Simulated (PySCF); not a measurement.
C5H8Cl: g tensor and hyperfine couplings

C5H8Cl (doublet state).
Geometry (GFN2-xTB, Å), atoms numbered from 1 in this order:
```xyz
14
C5H8Cl angstrom
C      1.6814   -0.9732    0.6328
C      0.6204   -0.2183    0.2128
C      0.5591    1.2422    0.5598
C     -0.4051   -0.7907   -0.5381
C     -1.5895   -0.0707   -1.0007
Cl    -2.8500   -0.0059    0.3473
H      1.7502   -2.0200    0.3960
H      2.4800   -0.5485    1.2132
H     -0.3773    1.4701    1.0644
H      1.3832    1.5153    1.2124
H      0.6173    1.8516   -0.3412
H     -0.3708   -1.8538   -0.7227
H     -2.0973   -0.5727   -1.8204
H     -1.4023    0.9740   -1.2378
```

The hyperfine couplings belong to this conformer and change with its torsions.

The species is `C(/C=C(\C)[CH2])Cl` [radical].

Theory: UKS B3LYP, pcH-1 on C Cl H, non-relativistic, mean-field spin-orbit, GIAO in PySCF. The structure is a single GFN2-xTB conformer in the gas phase; no vibrational or solvent corrections. A GFN2-xTB geometry isn't a minimum of the functional, and hyperfine couplings can be far from their values at a DFT geometry. The SCF solution wasn't tested for stability. ⟨S²⟩ is 0.776 where a pure state has 0.75.

* g1, g2, g3: 2.00130, 2.00210, 2.00352
* g_iso: 2.00231
* Form of g: rhombic: the two nearest values differ by 36 % of g3 − g1
* ⟨S²⟩: 0.7758 (exact 0.7500)
* α and β electrons: 28, 27
* Basis functions: 240

Hyperfine couplings atom by atom, in MHz; T1 to T3 are the principal values of the dipolar part; ρ(0) is the spin density at the nucleus:

| atom | isotope | a_iso | of which spin–orbit | T1 | T2 | T3 | Mulliken spin population | ρ(0) (bohr⁻³) |
| --- | --- | --- | --- | --- | --- | --- | --- | --- |
| C1 | 13C | 48.7 | -0.1 | -46.6 | -44.8 | 91.4 | 0.61 | 0.0434 |
| C2 | 13C | -45.9 | 0.0 | -28.2 | 11.8 | 16.4 | -0.25 | -0.0408 |
| C3 | 13C | 5.1 | 0.0 | -1.1 | 0.0 | 1.0 | 0.02 | 0.0046 |
| C4 | 13C | 57.3 | 0.0 | -53.0 | -51.9 | 104.9 | 0.66 | 0.0510 |
| C5 | 13C | -8.1 | -0.1 | -2.6 | -0.3 | 2.9 | -0.04 | -0.0071 |
| Cl6 | 35Cl | 37.4 | 0.7 | -19.9 | -18.8 | 38.8 | 0.09 | 0.0839 |
| H7 | 1H | -35.7 | 0.0 | -18.9 | -1.9 | 20.8 | -0.03 | -0.0080 |
| H8 | 1H | -37.9 | 0.0 | -22.8 | -0.4 | 23.2 | -0.03 | -0.0085 |
| H9 | 1H | -14.9 | 0.0 | -2.1 | -0.9 | 3.0 | -0.01 | -0.0033 |
| H10 | 1H | -2.0 | 0.0 | -2.0 | -1.5 | 3.5 | 0.00 | -0.0005 |
| H11 | 1H | -17.3 | 0.0 | -2.1 | -0.8 | 2.9 | -0.01 | -0.0039 |
| H12 | 1H | -40.1 | 0.0 | -21.7 | -2.3 | 24.0 | -0.03 | -0.0090 |
| H13 | 1H | 10.0 | 0.0 | -4.2 | -2.2 | 6.4 | 0.00 | 0.0022 |
| H14 | 1H | 20.2 | 0.0 | -4.2 | -1.8 | 6.0 | 0.01 | 0.0045 |

The largest Mulliken spin populations are on C4 (+0.66), C1 (+0.61), C2 (-0.25) and Cl6 (+0.09). The angles at C4 add up to 359.8°, so it is planar; its axial dipolar tensor and the negative coupling of its proton fit spin in a p orbital normal to that plane.

Axes: g3 points within 15° of the C1–C2 bond.

Under fast tumbling the dipolar parts average out, and these isotropic splittings remain: 1 × 1H (H12, I = 1/2, 2 lines) with 1.43 mT, 1 × 1H (H8, I = 1/2, 2 lines) with 1.35 mT, 1 × 35Cl (Cl6, I = 3/2, 4 lines) with 1.34 mT, 1 × 1H (H7, I = 1/2, 2 lines) with 1.28 mT, 2 × 1H (H13/H14, I = 1/2, 3 lines) with 0.54 mT and 3 × 1H (H9/H10/H11, I = 1/2, 4 lines) with 0.41 mT.

Nuclei that the bonding pattern makes equivalent are averaged, as if the motion that swaps them (rotation, inversion, ring flip) were fast. H7 and H8 aren't averaged: C1 is flat or nearly so (angle sum 360°), and its turn about the short C1–C2 bond (1.37 Å) is taken as slow. The three 1H nuclei of mean -11.4 MHz run from -17.3 to -2.0 MHz in the frozen geometry. The 1H value of +15.1 MHz is a mean of couplings from 10.0 to 20.2 MHz in this one geometry, not an average over conformers.

Main isotope only: 35Cl (natural samples also hold 24 % 37Cl, magnetic too, which adds its own pattern).

The 13C coupling of C4 (57.3 MHz) shows only in satellite lines or after enrichment, since that isotope makes up about 1.07 % of natural carbon.

β density exceeds α density at some nuclei, such as C2 (-0.0408), H12 (-0.0090) and H8 (-0.0085), spin density in bohr⁻³. In a single determinant that takes different orbitals for the two spins, that is spin polarisation.

The run took 44 s (with the writing of density and orbital grids) on one thread, Arm Neoverse V2 (aarch64), shared host with 32 logical CPUs at a one-minute load of 9.8, and the process peaked at 0.87 GiB of memory.
